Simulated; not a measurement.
CaCO₃ (R-3c, No. 167) was calculated with B3LYP (VWN-RPA form) (PAW).

Input file:

Input:
```yaml
crystal:
  lattice:
    - [5.866457, -2.494, 0.0]
    - [5.866457, 2.494, 0.0]
    - [4.806185, 0.0, 4.187593]
  atoms:
    - { symbol: Ca, position: [0.0, 0.0, 0.0] }
    - { symbol: Ca, position: [0.5, 0.5, 0.5] }
    - { symbol: C, position: [0.25, 0.25, 0.25] }
    - { symbol: C, position: [0.75, 0.75, 0.75] }
    - { symbol: O, position: [0.9933, 0.5067, 0.25] }
    - { symbol: O, position: [0.25, 0.9933, 0.5067] }
    - { symbol: O, position: [0.5067, 0.25, 0.9933] }
    - { symbol: O, position: [0.0067, 0.4933, 0.75] }
    - { symbol: O, position: [0.75, 0.0067, 0.4933] }
    - { symbol: O, position: [0.4933, 0.75, 0.0067] }
basis:
  ecutwfc: 460
  ecutrho_ratio: 4
  xc_grid: 2
kpoints:
  mp_grid: { grid: [6, 6, 6] }
  band_path: { path: [[0, 0, 0], [0.375, 0.375, 0.375]], npoints: 1 }
hamiltonian:
  xc: b3lyp
  dispersion: none
  pseudopotentials: { kind: paw }
scf:
  occupations: { method: fermi_dirac, width: 0.01 }
  convergence: { dr2_threshold: 0.000000001 }
output:
  forces: true
  stress: true
  eigenvalues: true
  write_bands: true
```

Task: How many irreducible k-points, plane waves at Γ does the program set up, and what pressure does the run end with?

Result: 32 irreducible k-points, 2749 plane waves at Γ; P = 2.84 GPa, so the cell is compressed and would expand at this level.

Excerpt of the program's output:

```
WARN output.stress: scf.exx.energy_threshold = 1e-6 eV is looser than the 1e-7 eV advised for a stress under a hybrid functional (1e-8 eV for each atom of the …
Crystal: 10 atoms, lattice volume = 122.537 Å³
Basis set: ecut = 460 eV, 2749 PW (Γ), exchange–correlation on 90×90×90 points (8 copies of the dense FFT grid, shifted against one another)
Bands: 42, of which v1, the nominal top of the filled ones, is band 32 counted from 1 (31 counted from 0)
Symmetry: 12 space group operations
Space group: R-3c (ITA 167), of the structure as read, at distance tolerance 5.0e-5 Å
k-points: 32 of 216
Functional: x = 0.1 slater + 0.9 b88, c = 0.19 vwn_rpa + 0.81 lyp, warm-up for x = 0.08 slater + 0.72 b88 + 0.2 exact, c = 0.19 vwn_rpa + 0.81 lyp
SCF iter   1: F=—  HF=-7572.129645 eV  |F-HF|=—  |Δ(HF+E_count)|=         —  Δρ=1.23e-2  dr2=9.21e-2
SCF iter   2: F=—  HF=-7572.105351 eV  |F-HF|=—  |Δ(HF+E_count)|=   2.43e-2  Δρ=4.88e-3  dr2=2.15e-2
  ...
Crystal: 10 atoms, lattice volume = 122.537 Å³
Initial density: handed on by an earlier stage of this run
Functional: x = 0.08 slater + 0.72 b88 + 0.2 exact, c = 0.19 vwn_rpa + 0.81 lyp
Crystal: 10 atoms, lattice volume = 122.537 Å³
SCF iter   4: F=—  HF=-7575.662245 eV  |F-HF|=—  |Δ(HF+E_count)|=   1.23e-8  Δρ=1.67e-6  dr2=2.33e-9
SCF iter   5: F=-7575.662245 eV  HF=-7575.662245 eV  |F-HF|=3.27e-11  |Δ(HF+E_count)|=  6.35e-10  Δρ=3.71e-7  dr2=4.80e-10
SCF 3 converged in 5 iterations: F = -7575.662245 eV  dr2 = 4.80e-10
Free energy (F): -7575.662246 eV
Internal energy: -7575.662246 eV  (E = F + TS)
E sigma→0 (E₀):  -7575.662246 eV
Fermi energy:    7.100767 eV
--- Forces (eV/Å), atoms counted from 1 ---
  atom   1  Ca    -0.00000000    -0.00000000     0.00000000
  atom   2  Ca    -0.00000000     0.00000000    -0.00000000
  atom   3  C      0.00000000    -0.00000000     0.00000000
  atom   4  C      0.00000000     0.00000000     0.00000000
  atom   5  O     -0.00000000     0.13752182    -0.00000000
  atom   6  O     -0.02923225    -0.06876091     0.11545416
  atom   7  O      0.02923225    -0.06876091    -0.11545416
  atom   8  O      0.00000000    -0.13752182    -0.00000000
  atom   9  O      0.02923225     0.06876091    -0.11545416
  atom  10  O     -0.02923225     0.06876091     0.11545416
--- Stress (GPa, compression-positive) ---
        2.088627      -0.000000      -0.295214
       -0.000000       3.254587       0.000000
       -0.295214       0.000000       3.179841
  P = ⅓ Tr σ = 2.8410 GPa (28.410 kbar)
```

The PAW data were made under PBE.

Note: cell and atoms aren't relaxed at this level (largest force 0.14 eV/Å, pressure 2.8 GPa).
